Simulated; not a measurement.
Results of revPBE (PAW) for chalcopyrite AgAlSe₂.

Numerical settings: plane-wave cutoff 520 eV, 8×8×8 k mesh, Fermi–Dirac smearing 0.01 eV, no spin polarisation, scalar-relativistic PAW data made under PBE.

Shape and atoms are relaxed at each volume.

Pressure at four volumes; x = ln(V/25.994 Å³). One pressure is withheld.

```json
[
 {"V (Å³/atom)": "24.954", "x": "-0.0408", "P (GPa)": "2.14"},
 {"V (Å³/atom)": "25.994", "x": "0.0000", "P (GPa)": "0.00"},
 {"V (Å³/atom)": "26.514", "x": "0.0198", "P (GPa)": "-0.89"},
 {"V (Å³/atom)": "27.034", "x": "0.0392", "P (GPa)": "?"}
]
```

Q: Pass a parabola P(x) through the three rows shown, estimate the bulk modulus and its pressure derivative near zero pressure, and predict the withheld pressure.

A: Slopes between the rows: (0.00 − (2.14))/(0.0000 − (-0.0408)) = -52.45 and (-0.89 − (0.00))/(0.0198 − (0.0000)) = -44.95 GPa. Their difference over the span 0.0606 is c = 7.50/0.0606 = 123.8 GPa, so P(x) = 2.14 + (-52.45)(x − (-0.0408)) + 123.8 (x − (-0.0408))(x − (0.0000)). At the middle row B = −dP/dx = −[-52.45 + 123.8 × 0.0408] = 47.4 GPa, and B′ = dB/dP = 2c/B = 5.2. At x = 0.0392 the parabola gives -1.67 GPa; the run gives -1.68 GPa. The Birch–Murnaghan fit to the energies at all volumes has B0 = 47.2 GPa and B′ = 4.9.

Note: the volume lies 9 % above that of the published cell; the bulk modulus comes from volumes at which shape and atoms were relaxed.
